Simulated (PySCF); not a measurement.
# C₂H₆NO radical: open-shell or spin-flip excitations

Aim: compute the open-shell or spin-flip excitations of C₂H₆NO radical (`CCN[O]`).

Programs: PySCF 2.14.0, with routines of our own; each step states its level. All values are computed. Atoms count from 0.

## 1. The starting structure

10 atoms, charge 0, multiplicity 2; geometry from: GFN2-xTB.

## 2. Open-shell or spin-flip excitations: unrestricted TDDFT B3LYP/def2-SVPD

What the job is given:

```
{"job": {"kind": "uabs", "xc": "B3LYP", "basis": "def2-SVPD", "nstates": 10, "tda": false}, "charge": 0, "multiplicity": 2}
C     -1.110335    -0.345640     0.067798
C      0.096044     0.570569    -0.074615
N      1.312065    -0.194480    -0.058970
O      2.387974     0.217261    -0.604265
H     -1.077363    -0.878888     1.015966
H     -1.135189    -1.072354    -0.740604
H     -2.025590     0.238533     0.035848
H      0.105201     1.308329     0.742200
H      0.073362     1.119817    -1.019247
H      1.382714    -0.958493     0.613361
```

Level: unrestricted TDDFT B3LYP/def2-SVPD, vertical, gas phase, core orbitals frozen in the response.

The run is started by

```sh
$ OMP_NUM_THREADS=1 python excited_run.py task.json out
```

This one command runs all jobs of the session in turn.

What it wrote:

```text
coarse grid: 8040 points
cycle   1  E = -209.4166422383  dE =  4.110e-01  |g| = 5.401e-01  |ddm| = 2.870e+00
cycle   2  E = -208.9973112569  dE =  4.193e-01  |g| = 1.164e+00  |ddm| = 1.493e+00
cycle   3  E = -209.5421302486  dE = -5.448e-01  |g| = 8.437e-02  |ddm| = 1.079e+00
cycle   4  E = -209.5443683631  dE = -2.238e-03  |g| = 6.278e-02  |ddm| = 1.550e-01
cycle   5  E = -209.5462245346  dE = -1.856e-03  |g| = 1.315e-02  |ddm| = 6.710e-02
cycle   6  E = -209.5463041001  dE = -7.957e-05  |g| = 5.832e-03  |ddm| = 1.451e-02
cycle   7  E = -209.5463215285  dE = -1.743e-05  |g| = 2.850e-03  |ddm| = 8.744e-03
cycle   8  E = -209.5463253841  dE = -3.856e-06  |g| = 2.588e-04  |ddm| = 3.627e-03
final grid: 76848 points
cycle   9  E = -209.5855386520  dE = -2.512e-05  |g| = 3.408e-03  |ddm| = 4.188e-02
cycle  10  E = -209.5855300488  dE =  8.603e-06  |g| = 5.782e-03  |ddm| = 8.540e-03
cycle  11  E = -209.5855438566  dE = -1.381e-05  |g| = 1.028e-03  |ddm| = 5.037e-03
cycle  12  E = -209.5855443066  dE = -4.501e-07  |g| = 1.594e-04  |ddm| = 9.566e-04
cycle  13  E = -209.5855443202  dE = -1.353e-08  |g| = 7.456e-05  |ddm| = 2.230e-04
cycle  14  E = -209.5855443233  dE = -3.093e-09  |g| = 3.713e-05  |ddm| = 1.152e-04
cycle  15  E = -209.5855443240  dE = -7.770e-10  |g| = 7.930e-06  |ddm| = 5.955e-05
converged SCF energy = -209.5855443240

Static polarisability (au): isotropic 41.433, principal 34.112 38.282 51.905

<S^2> of the reference = 0.7546 (exact 0.7500)

Excitations
state   eV       nm        f      <S^2>   main configurations
  1   2.7366    453.1   0.00004   0.757   Hb->Lb 0.99
  2   5.0593    245.1   0.00225   0.782   Ha->La 0.89
  3   5.7441    215.8   0.00582   0.785   Ha->L+1a 0.90, Ha->La 0.08
  4   5.8423    212.2   0.09882   0.764   H-1b->Lb 0.83
  5   6.2043    199.8   0.01340   0.776   Ha->L+2a 0.87
  6   6.5998    187.9   0.00698   2.159   Hb->L+1b 0.86
  7   6.8676    180.5   0.01162   0.814   Ha->L+3a 0.87
  8   6.9649    178.0   0.01253   1.326   H-1a->La 0.81
  9   7.1436    173.6   0.00176   0.781   Ha->L+4a 0.75, Ha->L+5a 0.15
 10   7.2289    171.5   0.01121   2.116   Hb->L+2b 0.87
```

Wall time 21 s (1 thread of Arm Neoverse V1, shared host); peak memory 0.52 GiB.

Key values:

| quantity | value |
| --- | --- |
| ⟨S²⟩ | 0.755 |

Löwdin spin populations:

```
atom  value (e)
  C0       0.01
  C1       0.01
  N2       0.40
  O3       0.54
  H4       0.00
  H5       0.00
  H6       0.00
  H7       0.02
  H8       0.01
  H9       0.01
```

With diffuse functions Löwdin's scheme smears the spin, so small populations can have the wrong sign.

## 3. Open-shell or spin-flip excitations: unrestricted TDA OLYP/def2-SVPD

The job, as its differences from that of step 2:

```diff
@@ -1,2 +1,2 @@
-{"job": {"kind": "uabs", "xc": "B3LYP", "basis": "def2-SVPD", "nstates": 10, "tda": false}, "charge": 0, "multiplicity": 2}
+{"job": {"kind": "uabs", "xc": "OLYP", "basis": "def2-SVPD", "nstates": 2, "tda": true, "scf": {"guess": "huckel", "fallback": true}}, "charge": 0, "multiplicity": 2}
 C     -1.110335    -0.345640     0.067798
```

Method: unrestricted TDA OLYP/def2-SVPD, vertical, gas phase, core orbitals frozen in the response.

What it wrote:

```text
final grid: 76848 points
cycle   1  E = -193.9150727854  dE =  1.316e+01  |g| = 4.699e+00  |ddm| = 8.454e+00
cycle   2  E = -134.5151492197  dE =  5.940e+01  |g| = 8.543e+00  |ddm| = 6.900e+01
cycle   3  E = -203.1241816665  dE = -6.861e+01  |g| = 3.234e+00  |ddm| = 7.714e+01
cycle   4  E = -207.9069937729  dE = -4.783e+00  |g| = 1.465e+00  |ddm| = 3.708e+01
cycle   5  E = -203.8304294869  dE =  4.077e+00  |g| = 2.586e+00  |ddm| = 1.348e+01
cycle   6  E = -209.3869371515  dE = -5.557e+00  |g| = 5.276e-01  |ddm| = 1.325e+01
cycle   7  E = -209.4101324240  dE = -2.320e-02  |g| = 4.871e-01  |ddm| = 9.098e-01
cycle   8  E = -209.5145614910  dE = -1.044e-01  |g| = 3.435e-02  |ddm| = 4.637e-01
cycle   9  E = -209.5149854814  dE = -4.240e-04  |g| = 1.775e-02  |ddm| = 6.492e-02
cycle  10  E = -209.5151274631  dE = -1.420e-04  |g| = 7.260e-03  |ddm| = 2.980e-02
cycle  11  E = -209.5151520023  dE = -2.454e-05  |g| = 1.944e-03  |ddm| = 1.105e-02
cycle  12  E = -209.5151539541  dE = -1.952e-06  |g| = 5.150e-04  |ddm| = 3.938e-03
cycle  13  E = -209.5151541365  dE = -1.824e-07  |g| = 1.423e-04  |ddm| = 1.063e-03
cycle  14  E = -209.5151541488  dE = -1.230e-08  |g| = 4.723e-05  |ddm| = 3.247e-04
cycle  15  E = -209.5151541499  dE = -1.091e-09  |g| = 2.382e-05  |ddm| = 1.069e-04
cycle  16  E = -209.5151541502  dE = -2.597e-10  |g| = 6.160e-06  |ddm| = 3.421e-05
converged SCF energy = -209.5151541502

Static polarisability (au): isotropic 42.468, principal 34.622 39.438 53.346

<S^2> of the reference = 0.7533 (exact 0.7500)

Excitations
state   eV       nm        f      <S^2>   main configurations
  1   2.8000    442.8   0.00006   0.756   Hb->Lb 1.00
  2   3.9431    314.4   0.00322   0.758   Ha->La 1.00
```

Wall time 17 s (1 thread of Arm Neoverse V1, shared host); peak memory 0.47 GiB.

In short:

| quantity | value |
| --- | --- |
| ⟨S²⟩ | 0.753 |

## 4. Open-shell or spin-flip excitations (C₂H₆NO (quartet)): unrestricted TDA B97-D/def2-SVPD

The job, as its differences from that of step 3:

```diff
@@ -1,2 +1,2 @@
-{"job": {"kind": "uabs", "xc": "OLYP", "basis": "def2-SVPD", "nstates": 2, "tda": true, "scf": {"guess": "huckel", "fallback": true}}, "charge": 0, "multiplicity": 2}
+{"job": {"kind": "uabs", "xc": "B97-D", "basis": "def2-SVPD", "nstates": 10, "tda": true, "scf": {"max_cycle": 92}}, "charge": 0, "multiplicity": 4}
 C     -1.110335    -0.345640     0.067798
```

Level: unrestricted TDA B97-D/def2-SVPD, vertical, gas phase, core orbitals frozen in the response.

What it wrote:

```text
final grid: 76848 points
cycle   1  E = -209.0750936464  dE =  5.922e-01  |g| = 4.053e-01  |ddm| = 1.736e+01
cycle   2  E = -207.2512864575  dE =  1.824e+00  |g| = 1.504e+00  |ddm| = 1.739e+01
cycle   3  E = -209.0436358255  dE = -1.792e+00  |g| = 5.482e-01  |ddm| = 1.218e+01
cycle   4  E = -209.1798938033  dE = -1.363e-01  |g| = 9.363e-02  |ddm| = 2.393e+00
cycle   5  E = -209.1831173411  dE = -3.224e-03  |g| = 7.881e-02  |ddm| = 4.958e+00
cycle   6  E = -209.1862580736  dE = -3.141e-03  |g| = 1.809e-02  |ddm| = 1.027e+00
cycle   7  E = -209.1864173878  dE = -1.593e-04  |g| = 1.023e-02  |ddm| = 1.076e+00
cycle   8  E = -209.1864759072  dE = -5.852e-05  |g| = 8.328e-03  |ddm| = 1.096e+00
cycle   9  E = -209.1865372666  dE = -6.136e-05  |g| = 1.099e-03  |ddm| = 5.568e-01
cycle  10  E = -209.1865383280  dE = -1.061e-06  |g| = 7.287e-04  |ddm| = 1.182e-01
cycle  11  E = -209.1865388894  dE = -5.615e-07  |g| = 2.079e-04  |ddm| = 5.479e-02
cycle  12  E = -209.1865389081  dE = -1.869e-08  |g| = 1.812e-04  |ddm| = 1.652e-02
cycle  13  E = -209.1865389346  dE = -2.644e-08  |g| = 4.790e-05  |ddm| = 9.128e-03
cycle  14  E = -209.1865389356  dE = -1.076e-09  |g| = 2.526e-05  |ddm| = 1.400e-03
cycle  15  E = -209.1865389359  dE = -2.638e-10  |g| = 1.463e-05  |ddm| = 4.946e-04
converged SCF energy = -209.1865389359

Static polarisability (au): isotropic 141.946, principal 93.722 122.401 209.714

<S^2> of the reference = 3.7582 (exact 3.7500)

Excitations
state   eV       nm        f      <S^2>   main configurations
  1   0.7958   1558.0   0.01416   3.759   Ha->La 0.65, Ha->L+1a 0.32
  2   0.9545   1298.9   0.05121   3.759   Ha->L+1a 0.65, Ha->La 0.28
  3   1.1211   1105.9   0.00513   3.766   Hb->Lb 0.92
  4   1.5855    782.0   0.02584   3.760   Ha->L+2a 0.83, H-1b->Lb 0.12
  5   1.7087    725.6   0.01436   3.765   H-1b->Lb 0.78, Ha->L+2a 0.10
  6   1.7221    720.0   0.06061   3.759   Ha->L+3a 0.89
  7   2.3215    534.1   0.00419   3.762   Ha->L+4a 0.56, H-2b->Lb 0.36
  8   2.3504    527.5   0.01881   3.762   H-2b->Lb 0.46, Ha->L+4a 0.41
  9   2.6143    474.3   0.05235   3.759   Ha->L+5a 0.55, Ha->L+6a 0.40
 10   2.7568    449.7   0.04269   3.759   Ha->L+6a 0.56, Ha->L+5a 0.34
```

Run time: 19 s. Hardware: 1 thread of Arm Neoverse V1, shared host; peak memory 0.47 GiB.

The run ended normally, but its values are not to be used for the molecule: the multiplicity was set to 4.

## 5. Open-shell or spin-flip excitations: unrestricted TDDFT HCTH407/6-31++G**

The job, as its differences from that of step 4:

```diff
@@ -1,2 +1,2 @@
-{"job": {"kind": "uabs", "xc": "B97-D", "basis": "def2-SVPD", "nstates": 10, "tda": true, "scf": {"max_cycle": 92}}, "charge": 0, "multiplicity": 4}
+{"job": {"kind": "uabs", "xc": "HCTH407", "basis": "6-31++G**", "nstates": 4, "tda": false}, "charge": 0, "multiplicity": 2}
 C     -1.110335    -0.345640     0.067798
```

Level: unrestricted TDDFT HCTH407/6-31++G**, vertical, gas phase, core orbitals frozen in the response.

What it wrote:

```text
coarse grid: 8040 points
cycle   1  E = -209.6128582504  dE =  3.899e-01  |g| = 5.696e-01  |ddm| = 2.038e+00
cycle   2  E = -207.5886960780  dE =  2.024e+00  |g| = 1.876e+00  |ddm| = 7.199e+00
cycle   3  E = -209.7198132485  dE = -2.131e+00  |g| = 2.755e-01  |ddm| = 7.052e+00
cycle   4  E = -209.7540722860  dE = -3.426e-02  |g| = 1.257e-01  |ddm| = 5.169e-01
cycle   5  E = -209.7617523494  dE = -7.680e-03  |g| = 2.077e-02  |ddm| = 1.657e-01
cycle   6  E = -209.7619327249  dE = -1.804e-04  |g| = 1.200e-02  |ddm| = 4.851e-02
cycle   7  E = -209.7619875245  dE = -5.480e-05  |g| = 4.834e-03  |ddm| = 2.045e-02
cycle   8  E = -209.7620000738  dE = -1.255e-05  |g| = 1.433e-03  |ddm| = 1.349e-02
cycle   9  E = -209.7620010121  dE = -9.383e-07  |g| = 6.606e-04  |ddm| = 3.110e-03
final grid: 76848 points
cycle  10  E = -209.7202615593  dE = -3.365e-05  |g| = 6.301e-03  |ddm| = 5.152e-02
cycle  11  E = -209.7201699766  dE =  9.158e-05  |g| = 1.611e-02  |ddm| = 2.427e-02
cycle  12  E = -209.7202769871  dE = -1.070e-04  |g| = 1.914e-03  |ddm| = 2.026e-02
cycle  13  E = -209.7202785915  dE = -1.604e-06  |g| = 2.709e-04  |ddm| = 2.017e-03
cycle  14  E = -209.7202786281  dE = -3.659e-08  |g| = 9.180e-05  |ddm| = 6.976e-04
cycle  15  E = -209.7202786317  dE = -3.604e-09  |g| = 5.472e-05  |ddm| = 2.042e-04
cycle  16  E = -209.7202786333  dE = -1.588e-09  |g| = 1.089e-05  |ddm| = 1.081e-04
cycle  17  E = -209.7202786334  dE = -6.821e-11  |g| = 2.608e-06  |ddm| = 2.654e-05
converged SCF energy = -209.7202786334

Static polarisability (au): isotropic 40.503, principal 32.711 37.587 51.211

<S^2> of the reference = 0.7537 (exact 0.7500)

Excitations
state   eV       nm        f      <S^2>   main configurations
  1   2.7912    444.2   0.00009   0.757   Hb->Lb 1.00
  2   3.6644    338.3   0.00281   0.759   Ha->La 1.00
  3   4.2035    295.0   0.00678   0.759   Ha->L+1a 1.00
  4   4.5089    275.0   0.01324   0.760   Ha->L+2a 0.99
```

Wall time 14 s (1 thread of Arm Neoverse V1, shared host); peak memory 0.47 GiB.

From this job:

```csv
quantity,value
⟨S²⟩,0.754
```

## 6. Outcome

| quantity | value |
| --- | --- |
| lowest and brightest state of nearly pure spin, of 10 (step 2, unrestricted TDDFT B3LYP/def2-SVPD) | 2.74 eV; 5.84 eV, f = 0.099 |
| lowest and brightest state of nearly pure spin, of 2 (step 3, unrestricted TDA OLYP/def2-SVPD) | 2.80 eV; 3.94 eV, f = 0.003 |
| lowest and brightest state of nearly pure spin, of 4 (step 5, unrestricted TDDFT HCTH407/6-31++G**) | 2.79 eV; 4.51 eV, f = 0.013 |
| runs | 0 failed, 1 ended on unsound input |

States whose ⟨S²⟩ lies well above the reference's are mixtures of spin states, an artefact of the unrestricted response, and are left out of the summary. The lowest state of nearly pure spin runs from 2.74 to 2.80 eV over the runs.
